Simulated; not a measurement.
**Elastic constant C12 of rock-salt MgSe at several levels of theory**

No measured value is used here.

```tsv
level (code)	value (GPa)	cell (Å³/atom)
LDA	35.9	19.59
PBE	33.9	20.89
PBEsol	33.8	20.23
r²SCAN	37.0	20.48
HSE06	36.9	20.40
```

Each level is taken at its own relaxed cell. Cutoffs and k meshes differ between the levels. The program's density-functional and Hartree–Fock values are scalar-relativistic unless marked +SOC, with PAW data made under PBE.

The program is a code for electronic structure.
